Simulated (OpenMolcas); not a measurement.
# [HO2]− (hydroperoxide(1-)) at 3 levels

Aim: a comparison of 3 runs (HF/ANO-RCC-MB, CASSCF(14,9)/ANO-RCC-VDZP, MC-PDFT[trevPBE](14,9)/ANO-RCC-VDZP) of [HO2]− (hydroperoxide(1-)). 

The results are computed with OpenMolcas 26.06.

## 1. The structure to begin with

[HO2]− has 3 atoms, charge -1, and is taken as a singlet. SMILES: `[O-]O`. The shape is that of a PBE0-D4/def2-TZVPD optimisation.

Bond lengths: O1–O2 1.479 Å, O2–H3 0.961 Å. Angles: O1–O2–H3 100.1°.

## 2. A single-point energy at HF/ANO-RCC-MB (DKH2) (run 1)

File step1.inp:

```
&GATEWAY
  XBAS
  O.ANO-RCC-MB
  H.ANO-RCC-MB
  End of Basis
  ZMAT
  O1
  O2 1 1.479374
  H3 2 0.960735 1 100.13206
  End of ZMAT

&SEWARD
  Relativistic=R02E00

&SCF
  Charge=-1
  PrOrbitals=1 2
```

Launch:

```sh
$ export MOLCAS_MEM=1860
$ pymolcas step1.inp > step1.log
```

The log of the run:

```text
--- Start Module: gateway ---
[...]
--- Stop Module: gateway /rc=_RC_ALL_IS_WELL_ ---
--- Start Module: seward ---
[...]
      Basis functions           11
--- Stop Module: seward /rc=_RC_ALL_IS_WELL_ ---
--- Start Module: scf ---
[...]
       Convergence after  13 Iterations
[...]
::    Total SCF energy                               -150.1743192126
[...]
      Total spin, S                                     0.0000000000
[...]
      Total electronic charge=   18.000000
      Total            charge=   -1.000000
[...]
      Dipole Moment (debye):
      Origin of the operator (angstrom)=    0.0289    0.0000    0.7674
                   X=  1.2524E+00               Y= -3.1250E-14               Z=  1.0345E+00           Total=  1.6244E+00
      Center of Charge (angstrom)
[...]
--- Stop Module: scf /rc=_RC_ALL_IS_WELL_ ---
[...]
```

Wall time 1.2 s (1 thread of Intel Xeon 6975P-C (Granite Rapids), shared host); peak memory 0.37 GiB.

## 3. The energy at CASSCF(14,9)/ANO-RCC-VDZP (DKH2, RICD fitting) (run 2)

File step2.inp:

```
* HO2 CASSCF
>>> EXPORT MOLCAS_PRINT=2

&gateway
 xbas
 O.ANO-RCC-MB
 H.ANO-RCC-MB
 End of Basis
 zmat
 O1
 O2 1 1.479374
 H3 2 0.960735 1 100.13206
 End of ZMAT

&seward
 relativistic
 R02E00

&rasscf
 fileorb
 $CurrDir/step1.ScfOrb
 spin
 1
 nactel
 14 0 0
 inactive
 2
 ras2
 9
 orblisting
 Nothing
>>> COPY $Project.RunFile RUNFIL1
>>> COPY $Project.RasOrb INPORB

&gateway
 xbas
 O.ANO-RCC-VDZP
 H.ANO-RCC-VDZP
 End of Basis
 zmat
 O1
 O2 1 1.479374
 H3 2 0.960735 1 100.13206
 End of ZMAT
 ricd

&seward
 relativistic
 R02E00
>>> COPY $Project.RunFile RUNFIL2

&expbas

&rasscf
 fileorb
 $Project.ExpOrb
 spin
 1
 nactel
 14 0 0
 inactive
 2
 ras2
 9
 orblisting
 Nothing
 orbappear
 Compact
```

Launch:

```sh
$ export MOLCAS_MEM=1860
$ pymolcas step2.inp > step2.log
```

The log of the run:

```text
--- Start Module: gateway ---
[...]
--- Stop Module: gateway /rc=_RC_ALL_IS_WELL_ ---
[...]
      Basis functions           11
[...]
      Number of active orbitals                  9
[...]
      Spin quantum number                      0.0
[...]
      Active orbitals                            9
[...]
      Number of CSFs                           540
[...]
      Number of root(s) required                 1
[...]
      Convergence after  6 iterations
[...]
      printout of CI-coefficients larger than  0.05 for root  1
      energy=    -150.240274
      conf/sym  111111111     Coeff  Weight
             1  222222200   0.97820 0.95687
            10  222202220  -0.14342 0.02057
           276  220222202  -0.09915 0.00983
      Natural orbitals and occupation numbers for root  1
      sym 1:   1.998641   1.997242   1.973730   1.999208   1.951904   1.996192   1.995804   0.057590   0.029688
      ************************************************************************************************************************
      *                                                    Final results                                                     *
[...]
::    RASSCF root number  1 Total energy:   -150.24027426
[...]
      Basis functions           33
[...]
--- Start Module: expbas ---
[...]
--- Stop Module: expbas /rc=_RC_ALL_IS_WELL_ ---
--- Start Module: rasscf ---
[...]
      Convergence after 11 iterations
[...]
      Natural orbitals and occupation numbers for root  1
      sym 1:   1.999184   1.998847   1.973908   1.999569   1.938033   1.997990   1.998551   0.066724   0.027194
      ************************************************************************************************************************
      *                                                    Final results                                                     *
[...]
::    RASSCF root number  1 Total energy:   -150.39469113
[...]
      Total electronic charge=   18.000000
      Total            charge=   -1.000000
[...]
      Dipole Moment (debye):
      Origin of the operator (angstrom)=    0.0289    0.0000    0.7674
                   X=  1.4819E+00               Y=  1.0415E-14               Z=  2.1268E+00           Total=  2.5922E+00
      Center of Charge (angstrom)
[...]
--- Stop Module: rasscf /rc=_RC_ALL_IS_WELL_ ---
[...]
```

It took 3.3 s on 1 thread of Intel Xeon 6975P-C (Granite Rapids), shared host; peak memory 0.37 GiB.

## 4. The energy at MC-PDFT[trevPBE](14,9)/ANO-RCC-VDZP (DKH2, RICD fitting) (run 6)

File step6.inp:

```
* HO2 MC-PDFT

&gateway
  xbas
  O.ANO-RCC-VDZP
  H.ANO-RCC-VDZP
  End of Basis
  zmat
  O1
  O2 1 1.479374
  H3 2 0.960735 1 100.13206
  End of ZMAT
  ricd

&seward
  relativistic
  R02E00
  gridinput
  Grid=UltraFine
  End of Grid

&rasscf
  fileorb
  $CurrDir/step2.RasOrb
  spin
  1
  nactel
  14 0 0
  inactive
  2
  ras2
  9
  orblisting
  Nothing
  orbappear
  Compact

&mcpdft
  ksdft
  T:revPBE
```

Launch:

```sh
$ export MOLCAS_MEM=1860
$ pymolcas step6.inp > step6.log
```

The log of the run:

```text
--- Start Module: gateway ---
[...]
--- Stop Module: gateway /rc=_RC_ALL_IS_WELL_ ---
[...]
      Basis functions           33
[...]
--- Start Module: rasscf ---
[...]
      Number of active orbitals                  9
[...]
      Spin quantum number                      0.0
[...]
      Active orbitals                            9
[...]
      Number of CSFs                           540
[...]
      Number of root(s) required                 1
[...]
      Convergence after  8 iterations
[...]
      printout of CI-coefficients larger than  0.05 for root  1
      energy=    -150.394691
      conf/sym  111111111     Coeff  Weight
             1  222222200  -0.97651 0.95358
            10  222202220   0.16708 0.02792
            98  22u2d22ud   0.05418 0.00294
           276  220222202   0.09945 0.00989
      Natural orbitals and occupation numbers for root  1
      sym 1:   1.999184   1.998847   1.973907   1.999569   1.938031   1.997990   1.998551   0.066725   0.027195
      ************************************************************************************************************************
      *                                                    Final results                                                     *
[...]
::    RASSCF root number  1 Total energy:   -150.39469113
[...]
      Total electronic charge=   18.000000
      Total            charge=   -1.000000
[...]
      Dipole Moment (debye):
      Origin of the operator (angstrom)=    0.0289    0.0000    0.7674
                   X=  1.4819E+00               Y=  1.5695E-15               Z=  2.1268E+00           Total=  2.5922E+00
      Center of Charge (angstrom)
[...]
--- Stop Module: rasscf /rc=_RC_ALL_IS_WELL_ ---
--- Start Module: mcpdft ---
[...]
 ###    WARNING: Deprecation warning: KSDF should be replaced                ###
 ###    with FUNC keyword                                                    ###
 ###############################################################################
[...]
::    MCPDFT root number  1 Total energy:   -151.03364014
--- Stop Module: mcpdft /rc=_RC_ALL_IS_WELL_ ---
[...]
```

Run time: 2.5 s. Hardware: 1 thread of Intel Xeon 6975P-C (Granite Rapids), shared host; peak memory 0.078 GiB.

## 5. All runs side by side

| run | level | integral approximation | active rule | inactive | energy (Eh) | wall time |
| --- | --- | --- | --- | --- | --- | --- |
| 1 | HF/ANO-RCC-MB (DKH2) | none | – | – | -150.174319 | 1.2 s |
| 2 | CASSCF(14,9)/ANO-RCC-VDZP (DKH2, RICD fitting) | RICD | full valence | 2 | -150.394691 | 3.3 s |
| 6 | MC-PDFT[trevPBE](14,9)/ANO-RCC-VDZP (DKH2, RICD fitting) | RICD | full valence | 2 | -151.033640 | 2.5 s |

## 6. Results

| quantity | value |
| --- | --- |
| run 6, MC-PDFT[trevPBE](14,9)/ANO-RCC-VDZP: total energy | -151.03364 Eh |

In run 1 the basis is minimal, so dipoles, gaps and forces are rough. All runs together took 7 s, the longest 3.3 s.
